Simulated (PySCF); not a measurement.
Compound: chloroketene, C2HClO.
SMILES with atom numbers: `[O:1]=[C:2]=[CH:3][Cl:4]` (hydrogens: H5 on C3)

Level of theory: PBE0-D3(BJ)/def2-SVP geometry optimisation, gas phase in PySCF.

Problem. What internal coordinates does the optimisation give?

Solution. 
```tsv
bond	length (bohr)
O1=C2	2.192
C2=C3	2.496
C3–Cl4	3.266
C3–H5	2.060
```

A selection of angles:
```tsv
angle	degrees
O1–C2–C3	179.4
C2–C3–Cl4	120.9
C2–C3–H5	120.1
Cl4–C3–H5	119.0
```

The 4 heavy atoms lie in one plane (0.000 Å rms).

Point group: Cs (tolerance 0.08 Å). Stationary, but not proved a minimum.


BH₆N.
Bonds: B1–N2. Hydrogens: H3, H4, H5 on B1; H6, H7, H8 on N2.

Method: PBE0-D3(BJ)/def2-SVP geometry optimisation, gas phase in PySCF 2.14.0.

Problem. What internal coordinates does the optimisation give?

Solution. 
```
               bond  length (bohr)
              B1–N2          3.088
B1–H3, B1–H4, B1–H5          2.315
N2–H6, N2–H7, N2–H8          1.929
```

Bonds in one row agree within 0.02 bohr and their mean is given. A selection of angles:
```
   angle  degrees
N2–B1–H3    105.5
H3–B1–H4    113.2
B1–N2–H6    111.3
H6–N2–H7    107.6
```

B1 (four-coordinate boron) is distorted tetrahedral (angles from 105.4° to 113.2°). N2 (nitrogen bonded to B and 3 H) is tetrahedral (angles from 107.6° to 111.3°).

Point group: C3v (every atom within 0.08 Å of its image). Whether it is a minimum is left open (no frequencies).


Compound: [InClH3]- (charge -1).
Bonds: In1–Cl2. Hydrogens: H3, H4, H5 on In1.

Theory: PBE0-D3(BJ)/def2-SVP geometry optimisation, gas phase, def2 core potentials past Kr in PySCF 2.14.0.

Task: List the bond lengths and angles at this level.

Result: 
```
                  bond  length (Å)
               In1–Cl2       2.496
In1–H3, In1–H4, In1–H5       1.777
```

Bonds in one row agree within 0.01 Å and their mean is given. A selection of angles:
```
     angle  degrees
Cl2–In1–H3    105.6
 H3–In1–H4    112.8
```

In1 (indium bonded to Cl and 3 H) is distorted tetrahedral (angles from 105.4° to 113.3°).

Point group: C3v (every atom within 0.08 Å of its image). Stationary, but not proved a minimum. The geometry's basis has no diffuse functions, a weakness for an anion.

On one thread, Arm Neoverse V1 (aarch64), on a shared host, this took 6.8 s wall and 0.25 GiB of memory at its peak. This is the geometry optimisation.
